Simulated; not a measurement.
The input, for the program:

```yaml
crystal:
  periodic: [false, false, false]
  atoms:
    - {symbol: Pd, position_ang: [0.000000, 0.000000, 0.000000]}
    - {symbol: H, position_ang: [0.000000, 0.000000, 1.532000]}
basis:
  gaussian: {orbitals: def2-TZVPP}
total_charge: 1
magnetization: {spin_polarized: true, initial_magnetization: 2}
correlation: {method: ccsdt_q, electrons: outside_noble_gas}
```

```sh
$ dft run in.yaml --threads 2 --pin off --events-out ev --progress --plain --max-ram 16896MiB --backend cuda --devices 0, --max-vram 18GiB
```

Question: Roughly how long does this take on 2 threads of AMD EPYC 7R13 with a shared H100 80 GB, shared host, and how much host memory?

Answer: 9.5 s wall and 0.88 GiB.

```
835 factors; integrals over basis functions are off by at most 2.0e-7 eV
mean field evaluation 1: about -3458.7619 eV, gradient 4.2e1 eV
mean field evaluation 2: about -3458.7637 eV, gradient 4.2e1 eV
mean field evaluation 4: about -3464.0257 eV, gradient 2.3e0 eV
mean field evaluation 8: about -3464.1039 eV, gradient 1.5e-1 eV
mean field evaluation 16: about -3461.5229 eV, gradient 2.0e0 eV
mean field evaluation 32: about -3463.6206 eV, gradient 1.0e-1 eV
mean field evaluation 64: about -3463.6570 eV, gradient 1.3e0 eV
mean field evaluation 96: about -3464.1016 eV, gradient 1.2e-1 eV
mean field evaluation 128: about -3463.6202 eV, gradient 1.2e-2 eV
mean field evaluation 160: about -3461.5423 eV, gradient 2.5e-1 eV
...
mean field -3464.10496563 eV, -127.3035094323 hartree, gradient 1.7e-6 eV, S^2 2.020521; 14 other end points of the search recorded, 0 dependent functions left out
determinant -3464.10496563 eV, -127.3035094323 hartree, with singles and doubles -3472.33759181 eV, -127.6060528639 hartree
determinant -3463.62065485 eV, -127.2857113393 hartree, with singles and doubles -3471.80076939 eV, -127.5863250039 hartree
determinant -3462.47714666 eV, -127.2436881886 hartree, with singles and doubles -3470.19389706 eV, -127.5272735349 hartree
determinant -3461.69185210 eV, -127.2148291455 hartree, with singles and doubles -3469.49154940 eV, -127.5014627344 hartree
determinant -3461.59418912 eV, -127.2112400975 hartree, with singles and doubles -3469.44184761 eV, -127.4996362275 hartree
determinant -3461.54554011 eV, -127.2094522791 hartree, with singles and doubles -3469.30276561 eV, -127.4945250584 hartree
determinant -3460.78974903 eV, -127.1816774694 hartree, with singles and doubles -3468.83365763 eV, -127.4772856579 hartree
determinant -3464.10496563 eV, -127.3035094323 hartree, with singles and doubles -3472.25454769 eV, -127.6030010488 hartree
determinant -3463.62065485 eV, -127.2857113393 hartree, with singles and doubles -3471.73405940 eV, -127.5838734570 hartree
4 core orbitals not correlated: weight in the atoms' cores, before any rotation towards them, 0.999 or more for the frozen orbitals, at most 0.000 for the correlated occupied ones
reference -3464.10496563 eV, -127.3035094323 hartree; 6, 4 occupied and 60, 62 virtual orbitals, 835 factors
second order -8.36104784 eV of doubles, -0.00000000 eV of singles
...
cycle   9  -8.43091617 eV  change   -1.2e-3 eV  update   2.4e-4
cycle  10  -8.43158623 eV  change   -6.7e-4 eV  update   1.1e-4
cycle  11  -8.43186207 eV  change   -2.8e-4 eV  update   5.1e-5
cycle  12  -8.43193300 eV  change   -7.1e-5 eV  update   2.3e-5
cycle  13  -8.43193689 eV  change   -3.9e-6 eV  update   1.3e-5
cycle  14  -8.43194176 eV  change   -4.9e-6 eV  update   6.9e-6
cycle  15  -8.43194508 eV  change   -3.3e-6 eV  update   3.5e-6
cycle  16  -8.43194433 eV  change    7.4e-7 eV  update   1.8e-6
cycle  17  -8.43194196 eV  change    2.4e-6 eV  update   9.1e-7
cycle  18  -8.43194147 eV  change    4.9e-7 eV  update   4.0e-7
perturbative correction -0.00673785 eV, -0.0002476112 hartree
Total energy: -3472.54364495 eV, -127.6136251772 hartree
```
